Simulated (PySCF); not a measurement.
Isomers of C6H6N2.

All values: PBE0/def2-SVPD (PySCF) at PBE0-D3(BJ)/def2-SVP geometries, gas phase, one conformer each. Core orbitals are frozen in the response; Δα² is half the sum of the squared differences of the principal polarisabilities. Dipoles and anisotropies that the point group forbids are given as zero.

(1) Rank by HOMO energy, lowest first.
A. `[N:1]#[C:2][CH2:3]/[CH:4]=[CH:5]/[CH2:6][C:7]#[N:8]` with C2–C3–C4–C5 -119°, C4–C5–C6–C7 120°
B. `[CH2:1]=[N:2][c:3]1[cH:4][cH:5][cH:6][cH:7][n:8]1` with C1–N2–C3–C4 -168°
C. `[CH:1]#[C:2][C@:3]([CH3:4])([C:5]#[N:6])[N:7]=[CH2:8]` with C2–C3–N7–C8 119°
D. `c1cc2[nH]ccc2[nH]1`

(2) Rank by polarisability anisotropy Δα, highest first.
A. `[CH:1]#[C:2][C@:3]([CH3:4])([C:5]#[N:6])[N:7]=[CH2:8]` with C2–C3–N7–C8 119°
B. `[CH2:1]=[N:2][c:3]1[cH:4][cH:5][cH:6][cH:7][n:8]1` with C1–N2–C3–C4 -168°
C. `[CH2:1]=[CH:2]/[CH:3]=[N:4]\[C:5](=[CH2:6])[C:7]#[N:8]` with C1–C2–C3–N4 -179°, C3–N4–C5–C6 153°
D. `c1cc2[nH]ccc2[nH]1`
E. `[N:1]#[C:2][CH2:3]/[CH:4]=[CH:5]/[CH2:6][C:7]#[N:8]` with C2–C3–C4–C5 -119°, C4–C5–C6–C7 120°

(3) Rank by HOMO–LUMO gap, lowest first.
A. `C1=CC2=C(C=CN2)N1`
B. `[N:1]#[C:2][CH2:3]/[CH:4]=[CH:5]/[CH2:6][C:7]#[N:8]` with C2–C3–C4–C5 -119°, C4–C5–C6–C7 120°
C. `[CH2:1]=[N:2][c:3]1[cH:4][cH:5][cH:6][cH:7][n:8]1` with C1–N2–C3–C4 -168°
D. `[CH:1]#[C:2][C@:3]([CH3:4])([C:5]#[N:6])[N:7]=[CH2:8]` with C2–C3–N7–C8 119°
E. `[CH2:1]=[CH:2]/[CH:3]=[N:4]\[C:5](=[CH2:6])[C:7]#[N:8]` with C1–C2–C3–N4 -179°, C3–N4–C5–C6 153°

Results:

(1) A (-8.60 eV), C (-8.27 eV), B (-7.24 eV), D (-5.28 eV).

(2) C (11.95 Å³), B (9.74 Å³), D (8.28 Å³), E (7.56 Å³), A (3.46 Å³).

(3) E (4.89 eV), C (5.56 eV), A (5.93 eV), D (7.12 eV), B (7.58 eV).

All values together:

```tsv
SMILES	μ (D)	HOMO (eV)	LUMO (eV)	α (Å³)	Δα (Å³)	ΔSCF removal energy (eV)
C=Nc1ccccn1	1.49	-7.24	-1.68	12.74	9.74	9.05
N#CC/C=C/CC#N	0.00	-8.60	-1.02	11.76	7.56	10.56
C#C[C@](C)(C#N)N=C	2.23	-8.27	-1.15	11.85	3.46	10.17
c1cc2[nH]ccc2[nH]1	0.00	-5.28	0.65	12.21	8.28	7.12
C=C/C=N\C(=C)C#N	2.84	-7.29	-2.40	13.97	11.95	–
```

Conformers: `[CH2:1]=[N:2][c:3]1[cH:4][cH:5][cH:6][cH:7][n:8]1` with C1–N2–C3–C4 -168°; `[N:1]#[C:2][CH2:3]/[CH:4]=[CH:5]/[CH2:6][C:7]#[N:8]` with C2–C3–C4–C5 -119°, C4–C5–C6–C7 120°; `[CH:1]#[C:2][C@:3]([CH3:4])([C:5]#[N:6])[N:7]=[CH2:8]` with C2–C3–N7–C8 119°; `[CH2:1]=[CH:2]/[CH:3]=[N:4]\[C:5](=[CH2:6])[C:7]#[N:8]` with C1–C2–C3–N4 -179°, C3–N4–C5–C6 153°.

A dash marks a removal energy that wasn't run or isn't settled.

Time and hardware: 5 timed runs behind this (TDDFT PBE0/def2-SVPD; inputs of 14 atoms) needed 35 s to 7.6 min of wall time each (median 3.7 min), on one thread (processor not recorded).
